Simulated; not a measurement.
Pulling on the C1–S2 bond in CS (multiplicity 1 held). Energies count from the point at 1.532 Å.


Signs of static correlation in 6-31G, from runs.

| R (Å) | T1 of restricted CCSD | ⟨S²⟩ of UHF | largest double amplitude of restricted CCSD |
|---|---|---|---|
| 1.226 | 0.015 | 0.000 | 0.077 |
| 1.379 | 0.021 | 0.000 | 0.090 |
| 1.532 | 0.030 | 0.000 | 0.103 |
| 1.685 | 0.043 | 0.051 | 0.114 |
| 1.838 | 0.061 | 0.691 | 0.126 |
| 2.068 | [?] | 1.066 | 0.143 |
| 2.298 | 0.201 | [?] | 0.168 |
| 2.681 | 0.070 | 1.825 | 0.139 |
| 3.064 | 0.022 | 2.002 | 0.156 |
| 3.524 | 0.014 | 2.004 | 0.243 |
| 4.136 | 0.005 | 2.004 | 0.323 |
| 4.902 | 0.002 | 2.003 | 0.355 |
| 6.128 | 0.002 | 2.003 | 0.365 |

Some entries are withheld; supply them.


- 2.068, T1 of restricted CCSD: 0.109
- 2.298, ⟨S²⟩ of UHF: 1.480

Doubts at one or more of the structures used: T1 above 0.05 (R-CCSD(T)/6-31G, U-CCSD(T)/6-31G); a restricted determinant that unrestricted orbitals would lower (R-CCSD(T)/6-31G); a spin-contaminated determinant (U-CCSD(T)/6-31G); the program's own flag: large difference (U-CCSD(T)/6-31G).
